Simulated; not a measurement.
# C₃H₄ClNO: ring puckering

Program: an electronic-structure code. Level of theory: RKS PBE0-D4/def2-SVP. These are calculated values, not measurements.

## Step 1: The starting structure

SMILES `ClC1=NCCO1`, 10 atoms, charge 0, spin multiplicity 1.

Atoms are counted from 1 here; the program's logs count them from 0.

Bond lengths: Cl1–C2 1.718 Å, C2–N3 1.275 Å, C2–O6 1.359 Å, N3–C4 1.467 Å, C4–C5 1.560 Å, C4–H7 1.111 Å, C4–H8 1.111 Å, C5–O6 1.453 Å, C5–H9 1.109 Å, C5–H10 1.109 Å. Angles: Cl1–C2–N3 125.4°, Cl1–C2–O6 113.6°, N3–C2–O6 121.1°, C2–N3–C4 105.1°, N3–C4–C5 105.3°, N3–C4–H7 110.0°, N3–C4–H8 109.9°, C5–C4–H7 112.5°, C5–C4–H8 112.5°, H7–C4–H8 106.7°, C4–C5–O6 103.8°, C4–C5–H9 113.8°, C4–C5–H10 114.0°, O6–C5–H9 108.1°, O6–C5–H10 108.1°, H9–C5–H10 108.7°, C2–O6–C5 104.7°.

As a file:

```xyz
10
charge 0, multiplicity 1
Cl   -2.4423   -0.5831    1.8121
C    -1.1440   -0.2884    0.7256
N    -1.2014   -0.4085   -0.5421
C     0.1397   -0.0563   -1.0199
C     0.9530    0.3033    0.2613
O     0.0034    0.1003    1.3420
H     0.0772    0.7913   -1.7356
H     0.5792   -0.9120   -1.5765
H     1.2923    1.3592    0.2951
H     1.8259   -0.3571    0.4410
```

This geometry comes from a loose relaxation at PBE in a small basis, which is not shown.

## Step 3: The grid

First coordinate, ring dihedral C2–N3–C4–C5: 9 values from −45.0 °. Second coordinate, ring dihedral C4–C5–O6–C2: 9 values from −45.0 °.

Energies count from the relaxed molecule at the same level. Points are written as (first, second).

(The set-up runs are not shown.)

## Step 4: The run at (45.0°, −45.0°)

Contents of input.yaml:

```yaml
crystal:
  periodic: [false, false, false]
  atoms:
    - { symbol: Cl, position_ang: [-2.504143, 0.466462, 1.654284] }
    - { symbol: C, position_ang: [-1.189571, 0.164453, 0.629392] }
    - { symbol: "N", position_ang: [-0.963292, -0.669738, -0.287746] }
    - { symbol: C, position_ang: [0.124361, -0.027121, -1.009283] }
    - { symbol: C, position_ang: [0.894391, 0.348804, 0.278995] }
    - { symbol: O, position_ang: [-0.041815, -0.275068, 1.167991] }
    - { symbol: H, position_ang: [-0.159971, 0.776674, -1.701011] }
    - { symbol: H, position_ang: [0.663828, -0.798627, -1.581578] }
    - { symbol: H, position_ang: [0.934264, 1.439635, 0.440484] }
    - { symbol: H, position_ang: [1.899822, -0.070635, 0.402305] }
basis:
  gaussian: { orbitals: def2-SVP }
hamiltonian:
  xc: pbe0
  dispersion: d4
output:
  forces: true
relax:
  f_tol: 0.02
  max_steps: 50
  escape_saddle: false
  constraints: [{ sites: [1, 2, 3, 4] }, { sites: [3, 4, 5, 1] }]
scf:
  lower_state_search: "off"
```

Command:

```sh
$ dft run input.yaml --threads 1 --pin off --max-ram 2560MiB --backend cpu --events-out ev --progress --plain --runs-dir out
```

Q: Estimate wall time and peak memory on 1 thread of Arm Neoverse V2, shared host.

About 18 s, with a peak of 0.21 GiB.
